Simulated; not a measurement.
# CH5N (methylamine): levels of theory compared

Wanted: a comparison of 5 runs (HF/STO-3G, B3LYP/6-31G, B3LYP/6-31G*, PBE0/def2-SVP, MP2/def2-SVPD) of CH5N (methylamine). 

The results are computed with an electronic-structure code.

8 further runs of the same task are left out: 2 for a known fault of the program, 6 set aside as unsound or not needed.

### Step 1. The structure to begin with

The species is CH5N (7 atoms), meant as a singlet with charge 0. SMILES: `CN`. Geometry: relaxed at PBE0-D4/def2-TZVP.

Bond lengths: C1–N2 1.453 Å, C1–H3 1.100 Å, C1–H4 1.092 Å, C1–H5 1.092 Å, N2–H6 1.012 Å, N2–H7 1.012 Å. Angles: C1–N2–H6 110.6°, C1–N2–H7 110.6°, N2–C1–H3 115.4°, N2–C1–H4 109.4°, N2–C1–H5 109.4°, H6–N2–H7 106.7°, H3–C1–H4 107.7°, H3–C1–H5 107.7°, H4–C1–H5 106.9°.

### Step 2. Energy and gradient at HF/STO-3G (run 1)

File molecule.yaml:

```yaml
crystal:
  periodic: [false, false, false]
  atoms:
    - symbol: C
      position_ang: [-0.473800, -0.138400, -0.281500]
    - symbol: N
      position_ang: [0.801600, 0.390900, 0.170500]
    - symbol: H
      position_ang: [-0.984400, -0.806400, 0.427500]
    - symbol: H
      position_ang: [-0.327200, -0.690700, -1.212500]
    - symbol: H
      position_ang: [-1.150500, 0.689300, -0.505500]
    - symbol: H
      position_ang: [1.448000, -0.360600, 0.373500]
    - symbol: H
      position_ang: [0.686300, 0.915800, 1.027900]
basis:
  gaussian:
    orbitals: STO-3G
hamiltonian:
  xc: hf
accuracy: high
output: {forces: true, orbitals: {seedname: orbitals}}
```

Run with:

```
dft run molecule.yaml --threads 1 --pin off --max-ram 2610MiB --events-out events.jsonl --progress --plain --runs-dir runs
```

The log of the run:

```text
Warning: RAYON_NUM_THREADS=1 ignored (pool sized by the plan → 1); use --threads N
Functional definition: HF
  name "HF"
  exchange = exact_x
  correlation = 0
254 factors; integrals over basis functions are off by at most 8.4e-9 eV
mean field evaluation 1: about -2558.0235 eV, gradient 1.3e1 eV
mean field evaluation 2: about -2558.1396 eV, gradient 1.3e1 eV
mean field evaluation 4: about -2558.7067 eV, gradient 8.0e-1 eV
mean field evaluation 8: about -2558.7098 eV, gradient 2.2e-6 eV
mean field -2558.70978131 eV, -94.0308501073 hartree, gradient 9.1e-9 eV, S^2 0.000000; 0 other end points of the search recorded, 0 dependent functions left out
the calculation of the forces begins
reference -2558.70978131 eV, -94.0308501073 hartree; 9, 9 occupied and 6, 6 virtual orbitals, 254 factors
Total energy: -2558.70978131 eV, -94.0308501073 hartree
Atom 0 at    -0.473800    -0.138400    -0.281500 Å, force    -1.214557    -0.503314    -0.440262 eV/Å
Atom 1 at     0.801600     0.390900     0.170500 Å, force     0.645886     0.827866    -0.851930 eV/Å
Atom 2 at    -0.984400    -0.806400     0.427500 Å, force     0.185597     0.154604    -0.083698 eV/Å
Atom 3 at    -0.327200    -0.690700    -1.212500 Å, force     0.031240     0.014300     0.148742 eV/Å
Atom 4 at    -1.150500     0.689300    -0.505500 Å, force     0.082574    -0.073165     0.103598 eV/Å
Atom 5 at     1.448000    -0.360600     0.373500 Å, force     0.496132    -0.815773     0.252766 eV/Å
Atom 6 at     0.686300     0.915800     1.027900 Å, force    -0.226873     0.395481     0.870785 eV/Å
Dipole moment:    -0.098904    -0.175834     0.227837 e Å
```

Run time: 0.16 s. Hardware: 1 thread of Arm Neoverse V1, shared host.

### Step 3. Energy and forces at B3LYP/6-31G (run 2)

File job.yaml:

```yaml
crystal:
  periodic: [false, false, false]
  atoms:
    - {symbol: C, position_ang: [-0.473800, -0.138400, -0.281500]}
    - {symbol: "N", position_ang: [0.801600, 0.390900, 0.170500]}
    - {symbol: H, position_ang: [-0.984400, -0.806400, 0.427500]}
    - {symbol: H, position_ang: [-0.327200, -0.690700, -1.212500]}
    - {symbol: H, position_ang: [-1.150500, 0.689300, -0.505500]}
    - {symbol: H, position_ang: [1.448000, -0.360600, 0.373500]}
    - {symbol: H, position_ang: [0.686300, 0.915800, 1.027900]}
basis:
  gaussian:
    orbitals: 6-31G
hamiltonian:
  xc: {name: B3LYP}
accuracy: high
output:
  forces: true
  orbitals: {seedname: orbitals}
```

Run with:

```
dft run job.yaml --threads 1 --pin off --max-ram 2610MiB --events-out events.jsonl --progress --plain --runs-dir runs
```

The log of the run, shortened:

```text
Warning: RAYON_NUM_THREADS=1 ignored (pool sized by the plan → 1); use --threads N
Functional definition: B3LYP
  name "B3LYP"
[...]
742 factors; integrals over basis functions are off by at most 2.8e-9 eV
[...]
mean field -2607.49373316 eV, -95.8236272710 hartree, gradient 1.2e-8 eV, S^2 0.000000; 0 other end points of the search recorded, 0 dependent functions left out
[...]
reference -2607.49375977 eV, -95.8236282488 hartree; 9, 9 occupied and 19, 19 virtual orbitals, 742 factors
Total energy: -2607.49375977 eV, -95.8236282488 hartree
Atom 0 at    -0.473800    -0.138400    -0.281500 Å, force    -0.456229    -0.054937    -0.429360 eV/Å
Atom 1 at     0.801600     0.390900     0.170500 Å, force     0.185203    -0.120137     0.457677 eV/Å
Atom 2 at    -0.984400    -0.806400     0.427500 Å, force    -0.131444    -0.124307     0.090836 eV/Å
Atom 3 at    -0.327200    -0.690700    -1.212500 Å, force    -0.016130    -0.057833    -0.079617 eV/Å
Atom 4 at    -1.150500     0.689300    -0.505500 Å, force    -0.082859     0.053016    -0.023017 eV/Å
Atom 5 at     1.448000    -0.360600     0.373500 Å, force     0.442802    -0.169609    -0.172175 eV/Å
Atom 6 at     0.686300     0.915800     1.027900 Å, force     0.058656     0.473808     0.155656 eV/Å
Dipole moment:    -0.109406    -0.202664     0.267942 e Å
```

Wall time 1.8 s (1 thread of Arm Neoverse V1, shared host).

Run 3 isn't shown in full; the table further down has it.

### Step 4. Energy and forces at PBE0/def2-SVP (run 4)

File input.yaml:

```yaml
crystal:
  periodic: [false, false, false]
  atoms:
    - {symbol: C, position_ang: [-0.473800, -0.138400, -0.281500]}
    - {symbol: N, position_ang: [0.801600, 0.390900, 0.170500]}
    - {symbol: H, position_ang: [-0.984400, -0.806400, 0.427500]}
    - {symbol: H, position_ang: [-0.327200, -0.690700, -1.212500]}
    - {symbol: H, position_ang: [-1.150500, 0.689300, -0.505500]}
    - {symbol: H, position_ang: [1.448000, -0.360600, 0.373500]}
    - {symbol: H, position_ang: [0.686300, 0.915800, 1.027900]}
basis:
  gaussian:
    orbitals: def2-SVP
total_charge: 0
hamiltonian:
  xc: {name: PBE0}
accuracy: high
output:
  forces: true
  orbitals: {seedname: orbitals}
```

Run with:

```
dft run input.yaml --threads 1 --pin off --max-ram 2610MiB --events-out events.jsonl --progress --plain --runs-dir runs
```

The log of the run, shortened:

```text
Warning: RAYON_NUM_THREADS=1 ignored (pool sized by the plan → 1); use --threads N
Functional definition: PBE0
  name "PBE0"
[...]
1283 factors; integrals over basis functions are off by at most 3.2e-9 eV
[...]
mean field -2603.21598106 eV, -95.6664227807 hartree, gradient 8.2e-9 eV, S^2 0.000000; 0 other end points of the search recorded, 0 dependent functions left out
[...]
reference -2603.21598301 eV, -95.6664228526 hartree; 9, 9 occupied and 44, 44 virtual orbitals, 1283 factors
Total energy: -2603.21598301 eV, -95.6664228526 hartree
Atom 0 at    -0.473800    -0.138400    -0.281500 Å, force     0.551423     0.199755     0.246670 eV/Å
Atom 1 at     0.801600     0.390900     0.170500 Å, force    -0.240490     0.054136    -0.377538 eV/Å
Atom 2 at    -0.984400    -0.806400     0.427500 Å, force    -0.215644    -0.211644     0.163095 eV/Å
Atom 3 at    -0.327200    -0.690700    -1.212500 Å, force    -0.005790    -0.164030    -0.265277 eV/Å
Atom 4 at    -1.150500     0.689300    -0.505500 Å, force    -0.225568     0.203365    -0.077401 eV/Å
Atom 5 at     1.448000    -0.360600     0.373500 Å, force     0.151609    -0.180675     0.084584 eV/Å
Atom 6 at     0.686300     0.915800     1.027900 Å, force    -0.015540     0.099093     0.225867 eV/Å
Dipole moment:    -0.073002    -0.155964     0.219236 e Å
```

Run time: 2.7 s. Hardware: 1 thread of Arm Neoverse V1, shared host.

### Step 5. Energy and gradient at MP2/def2-SVPD (run 5)

Changes to input.yaml since step 4:

```diff
@@ -4,3 +4,3 @@
     - {symbol: C, position_ang: [-0.473800, -0.138400, -0.281500]}
-    - {symbol: N, position_ang: [0.801600, 0.390900, 0.170500]}
+    - {symbol: "N", position_ang: [0.801600, 0.390900, 0.170500]}
     - {symbol: H, position_ang: [-0.984400, -0.806400, 0.427500]}
@@ -12,6 +12,6 @@
   gaussian:
-    orbitals: def2-SVP
-total_charge: 0
-hamiltonian:
-  xc: {name: PBE0}
+    orbitals: def2-SVPD
+correlation:
+  method: mp2
+  frozen_orbitals: {C: 1, H: 0, "N": 1}
 accuracy: high
```

Run with:

```
dft run input.yaml --threads 1 --pin off --max-ram 2610MiB --events-out events.jsonl --progress --plain --runs-dir runs
```

The log of the run, shortened:

```text
Warning: RAYON_NUM_THREADS=1 ignored (pool sized by the plan → 1); use --threads N
Functional definition: HF
  name "HF"
[...]
1655 factors; integrals over basis functions are off by at most 3.3e-9 eV
[...]
mean field -2589.26418063 eV, -95.1537035719 hartree, gradient 6.6e-8 eV, S^2 0.000000; 0 other end points of the search recorded, 0 dependent functions left out
2 core orbitals not correlated: weight in the atoms' cores, before any rotation towards them, 1.000 or more for the frozen orbitals, at most 0.000 for the correlated occupied ones
reference -2589.26418063 eV, -95.1537035719 hartree; 7, 7 occupied and 71, 71 virtual orbitals, 1655 factors
second order -9.31799591 eV of doubles, -0.00000000 eV of singles
[...]
Total energy: -2598.58217654 eV, -95.4961336056 hartree
Atom 0 at    -0.473800    -0.138400    -0.281500 Å, force    -0.142773    -0.041743    -0.090343 eV/Å
Atom 1 at     0.801600     0.390900     0.170500 Å, force     0.017515     0.056959    -0.082645 eV/Å
Atom 2 at    -0.984400    -0.806400     0.427500 Å, force    -0.045835    -0.093815     0.130937 eV/Å
Atom 3 at    -0.327200    -0.690700    -1.212500 Å, force     0.039179    -0.098100    -0.167507 eV/Å
Atom 4 at    -1.150500     0.689300    -0.505500 Å, force    -0.114817     0.159058    -0.036081 eV/Å
Atom 5 at     1.448000    -0.360600     0.373500 Å, force     0.211011    -0.137863     0.048687 eV/Å
Atom 6 at     0.686300     0.915800     1.027900 Å, force     0.035721     0.155504     0.196953 eV/Å
Dipole moment:    -0.097367    -0.163022     0.204658 e Å
```

It took 3.6 s on 1 thread of Arm Neoverse V1, shared host.

### Step 6. The series

```tsv
run	level	Cartesian functions	frozen core orbitals	energy (Eh)	dipole moment (D)	HOMO energy (eV)	LUMO energy (eV)	wall time
1	HF/STO-3G	no	–	-94.030850	1.46	-8.72	17.09	0.16 s
2	B3LYP/6-31G	no	–	-95.823628	1.70	-5.90	2.26	1.8 s
3	B3LYP/6-31G* (Cartesian functions)	yes	–	-95.852994	1.41	-6.13	2.36	2.2 s
4	PBE0/def2-SVP	no	–	-95.666423	1.34	-6.47	1.97	2.7 s
5	MP2/def2-SVPD	no	2	-95.496134	1.34	-10.62	2.87	3.6 s
```

### Step 7. Summary of results

| quantity | value |
| --- | --- |
| run 5: total energy | -95.49613 Eh |
| run 5: dipole moment (correlated density) | 1.34 D |
| run 5: HOMO energy (Hartree–Fock orbitals) | -10.62 eV |
| run 5: LUMO energy (Hartree–Fock orbitals) | 2.87 eV |
| run 5: HOMO–LUMO gap (Hartree–Fock orbitals) | 13.50 eV |
| run 5: correlation energy (2 core orbitals frozen) | -342.4 mEh |
| run 5: largest force on an atom | 0.257 eV/Å |

The dipole moment (its size) runs from 1.34 D (PBE0/def2-SVP) to 1.70 D (B3LYP/6-31G). The two ends differ in method and basis. Over runs 1, 2, 3, 4 the HOMO–LUMO gap runs from 8.15 eV (B3LYP/6-31G) to 25.81 eV (HF/STO-3G). Totals of different functionals can't be ranked against each other. In run 1 the basis is minimal, so the values are rough. All runs together took 11 s, the longest 3.6 s.
